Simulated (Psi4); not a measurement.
# BF (SMILES [B]F) at wB97X-D/cc-pCVDZ (sweep point 2)

What is the vertical electron affinity of BF at wB97X-D/cc-pCVDZ (sweep point 2)? 

The results are computed with Psi4 1.11.

## (1) The system as given

The species is BF (2 atoms), meant as a singlet with charge 0. As SMILES, `[B]F`. The coordinates come from a PBE0-D4/def2-TZVP relaxation.

Bond lengths: B1–F2 1.263 Å.

## (2) A single-point energy at wB97X-D/cc-pCVDZ (sweep point 2)

calc.py

```python
import psi4

psi4.set_memory('1600 MB')
psi4.set_num_threads(1)
psi4.core.set_output_file('bf.out', False)

m = psi4.geometry("""
0 1
B      0.00000000     0.00000000    -0.01766894
F      0.00000000     0.00000000     2.36922523
units bohr
symmetry c1
""")

psi4.set_options({
    'basis': 'cc-pCVDZ',
    'puream': True,
    'scf_type': 'pk',
    'dft_radial_points': 99,
    'dft_spherical_points': 590,
})

e_tot = psi4.energy("wb97x-d")
print(f'wb97x-d energy: {e_tot:.10f} Eh')
```

On the command line:

```sh
$ python calc.py
```

bf.out:

```text
[...]
  Running in c1 symmetry.
[...]
  Nuclear repulsion =   18.852951490513714
[...]
  Multiplicity = 1
[...]
  Nalpha       = 7
  Nbeta        = 7
[...]
    Number of basis functions: 36
[...]
   @RKS iter   1:  -124.60840657298212   -5.54364e-01   7.08609e-03 DIIS/ADIIS
[...]
   @RKS iter   7:  -124.62837948173899   -1.75671e-08   4.27007e-07 DIIS
[...]
    Orbital Energies [Eh]
    ---------------------
    Doubly Occupied:
       1A    -24.903731     2A     -6.967097     3A     -1.405418
       4A     -0.710591     5A     -0.616805     6A     -0.616805
       7A     -0.362496
[...]
  @RKS Final Energy:  -124.62837948173899
   => Energetics <=
    Nuclear Repulsion Energy =             18.8529514905137141
    One-Electron Energy =                -208.8501667322575202
    Two-Electron Energy =                  75.5118331216532113
    DFT Exchange-Correlation Energy =     -10.1429954428885338
    Empirical Dispersion Energy =          -0.0000019187598547
    VV10 Nonlocal Energy =                  0.0000000000000000
    Total Energy =                       -124.6283794817389889
[...]
 Multipole Moments:
 ------------------------------------------------------------------------------------
     Multipole            Electronic (a.u.)      Nuclear  (a.u.)        Total (a.u.)
 ------------------------------------------------------------------------------------
 L = 1.  Multiply by 2.5417464519 to convert [e a0] to [Debye]
 Dipole X            :         -0.0000000            0.0000000           -0.0000000
 Dipole Y            :         -0.0000000            0.0000000           -0.0000000
 Dipole Z            :          0.1053185            0.3254674            0.4307859
 Magnitude           :                                                    0.4307859
[...]
```

Standard output:

```text
wb97x-d energy: -124.6283794817 Eh
```

It took 4.2 s on 1 thread of Intel Xeon at 2.70GHz, shared host; peak memory 0.32 GiB.

## (3) The doublet anion

run.py

```python
import psi4

psi4.set_memory('1600 MB')
psi4.set_num_threads(1)
psi4.set_output_file('psi4.out', False)

m = psi4.geometry("""
-1 2
B      0.00000000     0.00000000    -0.01766894
F      0.00000000     0.00000000     2.36922523
units au
symmetry c1
""")

psi4.set_options({
    'basis': 'cc-pCVDZ',
    'reference': 'uks',
    'puream': True,
    'scf_type': 'pk',
    'dft_radial_points': 99,
    'dft_spherical_points': 590,
    'maxiter': 100,
})

result, w = psi4.energy('WB97X-D', return_wfn=True)
print(f'WB97X-D energy: {result:.10f} Eh')
```

On the command line:

```sh
$ python run.py
```

psi4.out:

```text
[...]
  Running in c1 symmetry.
[...]
  Nuclear repulsion =   18.852951490513714
[...]
  Multiplicity = 2
[...]
  Nalpha       = 8
  Nbeta        = 7
[...]
    Number of basis functions: 36
[...]
   @UKS iter   1:  -124.48488793696247   -4.30845e-01   1.05326e-02 DIIS/ADIIS
[...]
   @UKS iter   8:  -124.55886250774294   -6.73221e-08   8.21101e-07 DIIS
[...]
   @S^2 Observed:                7.530929218E-01
[...]
    Orbital Energies [Eh]
    ---------------------
    Alpha Occupied:
       1A    -24.577672     2A     -6.609842     3A     -1.090291
       4A     -0.404609     5A     -0.318062     6A     -0.310919
       7A     -0.070670     8A      0.100452
    Alpha Virtual:
       9A      0.317730    10A      0.437371    11A      0.634719
      12A      0.652677    13A      0.685571    14A      0.880719
      15A      1.056093    16A      1.060442    17A      1.194477
      18A      1.200894    19A      1.272277    20A      1.577523
      21A      1.579887    22A      1.745869    23A      2.356754
      24A      3.885412    25A      3.885536    26A      4.064360
[...]
  @UKS Final Energy:  -124.55886250774294
   => Energetics <=
    Nuclear Repulsion Energy =             18.8529514905137141
    One-Electron Energy =                -213.2222536909419262
    Two-Electron Energy =                  80.0995287494172459
    DFT Exchange-Correlation Energy =     -10.2890871379721247
    Empirical Dispersion Energy =          -0.0000019187598547
    VV10 Nonlocal Energy =                  0.0000000000000000
    Total Energy =                       -124.5588625077429441
[...]
 Multipole Moments:
 ------------------------------------------------------------------------------------
     Multipole            Electronic (a.u.)      Nuclear  (a.u.)        Total (a.u.)
 ------------------------------------------------------------------------------------
 L = 1.  Multiply by 2.5417464519 to convert [e a0] to [Debye]
 Dipole X            :          0.0000000            0.0000000            0.0000000
 Dipole Y            :          0.0000000            0.0000000            0.0000000
 Dipole Z            :          1.5968637            0.3254674            1.9223311
 Magnitude           :                                                    1.9223311
[...]
```

On the terminal:

```text
WB97X-D energy: -124.5588625077 Eh
```

Run time: 5.4 s. Hardware: 1 thread of Intel Xeon at 2.70GHz, shared host; peak memory 0.34 GiB.

## (4) Outcome

Level: wB97X-D/cc-pCVDZ (sweep point 2).

| quantity | value |
| --- | --- |
| singlet BF: total energy | -124.62838 Eh |
| singlet BF: dipole moment | 1.09 D |
| singlet BF: HOMO energy | -9.86 eV |
| singlet BF: LUMO energy | 1.11 eV |
| singlet BF: HOMO–LUMO gap | 10.97 eV |
| singlet BF: dispersion energy | -0.01 kJ/mol |
| doublet anion: total energy | -124.55886 Eh |
| doublet anion: HOMO energy (highest over α and β) | 2.73 eV |
| doublet anion: LUMO energy (lowest over α and β) | 8.65 eV |
| doublet anion: dispersion energy | -0.01 kJ/mol |
| doublet anion: ⟨S²⟩ | 0.753 |
| vertical electron affinity (to the doublet anion) | -1.892 eV |

The anion lies 1.89 eV (44 kcal/mol) above the neutral: the electron isn't bound at this level, and such a value depends on the basis. Without diffuse functions anions come out too high. The HOMO (doublet anion) lies at positive energy, 2.73 eV; only total energies tell whether the electron is bound.
